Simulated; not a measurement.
One change: `C=CCC(C)C` becomes `CC(C)CF`.

PBE0-D4/def2-TZVP geometries, multiplicity 1. Each molecule was computed in one conformer, which needn't be the lowest.

```tsv
property	`C=CCC(C)C`
HOMO–LUMO gap (PBE0/def2-TZVPP) / eV	7.65
LUMO energy (ωB97M-V/def2-TZVPP) / eV	2.28
HOMO energy (ωB97M-V/def2-TZVPP) / eV	-9.60
HOMO–LUMO gap (ωB97M-V/def2-TZVPP) / eV	11.87
HOMO–LUMO gap (B3LYP/def2-TZVPP) / eV	7.18
HOMO energy (PBE/def2-TZVPP) / eV	-6.22
```

Problem. Give the same properties after the change, and the shifts. (Best estimate.)

Solution. The calculation gave: 
| property | `CC(C)CF` | shift |
| --- | --- | --- |
| HOMO–LUMO gap (PBE0/def2-TZVPP) / eV | 10.16 | 2.51 |
| LUMO energy (ωB97M-V/def2-TZVPP) / eV | 2.53 | 0.25 |
| HOMO energy (ωB97M-V/def2-TZVPP) / eV | -11.42 | -1.82 |
| HOMO–LUMO gap (ωB97M-V/def2-TZVPP) / eV | 13.96 | 2.09 |
| HOMO–LUMO gap (B3LYP/def2-TZVPP) / eV | 9.61 | 2.43 |
| HOMO energy (PBE/def2-TZVPP) / eV | -7.48 | -1.26 |

With PBE0 the HOMO falls by 1.72 eV and the LUMO rises by 0.79 eV, so the gap widens by about 2.51 eV. PBE moves the HOMO by -1.26 eV and ωB97M-V by -1.82 eV.

B3LYP here is the variant with VWN-RPA as its local correlation; programs differ in this.

Positive LUMOs are unbound, so they and the gaps depend on the basis.

Wall times of runs on species here (14 to 18 atoms): PBE0-D4/def2-TZVPP single point (2 runs), 3.1 to 3.7 s each on 2 to 4 threads, plus one NVIDIA H100 GPU for one of the runs; PBE0-D4/def2-TZVP vibrational analysis, 3.3 min on 4 threads. They ran on AMD EPYC 7R13 or Arm Neoverse V1. The hosts and some GPUs were shared with other jobs. The program was a development build.
